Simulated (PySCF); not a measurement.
All values below come from PySCF 2.14.0 with ωB97X-D3(BJ)/def2-TZVP. All species are isolated molecules in the gas phase. Delta-SCF ions had no search for a lower state. 

Reference species (SMILES): `BrCBr` (neutral, multiplicity 1).

- HOMO = -10.53 eV
- vertical ionisation energy (Delta-SCF) = 10.70 eV
- HOMO–LUMO gap = 11.82 eV

Changed species: `C` (4 of 4 Br replaced by H; the reference has 2 of 4 Br replaced by H).

**Question.** Give the shifts of the HOMO, vertical ionisation energy (Delta-SCF) and HOMO–LUMO gap.

**Answer.** the HOMO falls by 3.13 eV, to -13.66 eV; the vertical ionisation energy (Delta-SCF) rises by 3.58 eV, to 14.28 eV; the HOMO–LUMO gap increases by 5.30 eV, to 17.12 eV.
